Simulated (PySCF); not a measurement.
Predicted microwave data (PBE0-D3(BJ)/def2-SVP geometry optimisation, gas phase in PySCF) for one isomer of C5H7Cl:

| Property | Result |
| --- | --- |
| Rotational constants | A = 4738, B = 2241, C = 1630 MHz |
| Dipole components | \|μa\| = 1.47 D, \|μb\| = 0.13 D, \|μc\| = 0.08 D |
| Inertial defect | -22.18 u·Å² |
| κ | -0.61 |

Question: Which structure is it? (One computed conformer of each.)
A. `[CH2:1]=[CH:2][C:3](=[CH2:4])[CH2:5][Cl:6]` with C1–C2–C3–C4 -179°, C2–C3–C5–Cl6 -71°
B. `C[C@]12[C@H]([C@H]1C2)Cl`
C. `[Cl:1][C:2]1=[CH:3][CH2:4][CH2:5][CH2:6]1` with C2–C3–C4–C5 -13°, C3–C4–C5–C6 21°, C4–C5–C6–C2 -21°, Cl1–C2–C6–C5 -169°
D. `[CH2:1]=[C:2]([CH3:3])/[CH:4]=[CH:5]/[Cl:6]` with C1–C2–C4–C5 180°
E. `C[C@H]1CC=C1Cl`

Answer: E. It is C[C@H]1CC=C1Cl, an asymmetric top, point group C1. The candidates at the same level (rigid rotor, commonest isotopes):

| SMILES | A (MHz) | B (MHz) | C (MHz) | μa (D) | μb (D) | μc (D) | Δ (u·Å²) | point group | rotor |
| --- | --- | --- | --- | --- | --- | --- | --- | --- | --- |
| C=C(C)/C=C/Cl | 8240 | 1226 | 1074 | 1.41 | 0.59 | 0.00 | -3.17 | Cs | near-prolate asymmetric top |
| C[C@@]12C[C@@H]1[C@@H]2Cl | 5740 | 1977 | 1759 | 2.83 | 0.14 | 0.84 | -56.34 | C1 | asymmetric top |
| ClC1=CCCC1 | 7214 | 1896 | 1553 | 1.66 | 0.11 | 0.11 | -11.22 | C1 | asymmetric top |
| C=CC(=C)CCl | 3707 | 2270 | 1548 | 1.38 | 0.66 | 0.90 | -32.52 | C1 | asymmetric top |
| C[C@H]1CC=C1Cl | 4738 | 2241 | 1630 | 1.47 | 0.13 | 0.08 | -22.18 | C1 | asymmetric top |

`ClC1=CCCC1` has A 52 % too high; `C[C@@]12C[C@@H]1[C@@H]2Cl` has A 21 % too high; `C=C(C)/C=C/Cl` has A 74 % too high; `C=CC(=C)CCl` has A 22 % too low. No structure here is proved a minimum.

Cost: 5 timed runs behind this (PBE0-D3(BJ)/def2-SVP geometry optimisation; inputs of 13 atoms) needed 19 to 51 s of wall time each (median 23 s), on one thread of Arm Neoverse V1 (where recorded). Some hosts were shared, so the times are rough.
